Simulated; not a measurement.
The same path of BH4N + FH (8 atoms, charge 0, multiplicity 1) was run twice with different band settings. Lost on the way: F7–H8. Made: B1–F7, N2–H8.

Computed with an electronic-structure code, RKS BLYP-D4/def2-SVP.

Relaxed end points:

```xyz
8
Properties=species:S:1:pos:R:3
B 0.035 -0.265 0.234
N 0.021 -0.174 1.646
H -0.815 -0.365 2.205
H 0.877 -0.142 2.207
H 1.096 -0.170 -0.337
H -1.013 -0.447 -0.340
F -0.326 2.481 0.743
H -0.222 1.680 1.245
```

```xyz
8
Properties=species:S:1:pos:R:3
B 0.021 0.398 0.076
N -0.114 0.214 1.759
H -0.347 -0.759 2.009
H 0.771 0.461 2.231
H 0.934 -0.382 -0.212
H -1.102 0.085 -0.328
F 0.341 1.753 -0.072
H -0.850 0.828 2.140
```

Common settings: spring 5.0 eV/Å²; optimiser quadratic models (default); start path through a guess of the saddle point; force threshold 0.05 eV/Å; iteration limit 60; end points relaxed.

| run | movable images | climbing image |
| --- | --- | --- |
| 1 | 5 | yes |
| 2 | 4 | no |

Problem. What does each run give, and how far can it be trusted?

Solution. Run 1: converged after 15 iterations, highest image 0.334 eV above the first end. A vibrational analysis at the climbing image gives one clearly imaginary mode, 584i cm⁻¹: a first-order saddle point.
Run 2: converged after 10 iterations, highest image 0.188 eV above the first end. No image climbed, so the highest image needn't sit at the top of the path. A band with more images between the same ends climbed to 0.33 eV, so this one has probably stepped over the top.
The orbitals stay closed-shell, which can raise the energy where a bond breaks towards radicals; this wasn't checked here.

Wall times: BLYP-D4/def2-SVP relaxation (2 runs, 8 atoms), 14 to 28 s each; BLYP-D4/def2-SVP vibrational analysis, 43 s; BLYP-D4/def2-SVP path search (2 runs, 8 atoms), 65 s to 1.9 min each. They ran on one thread of Arm Neoverse V1. Launch command: `dft run input.yaml --threads 1 --pin off --max-ram 2048MiB --backend cpu --events-out ev --progress --plain --runs-dir out`. The times give a sense of scale, and aren't a controlled comparison. The hosts were shared with other jobs. The program was a development build.
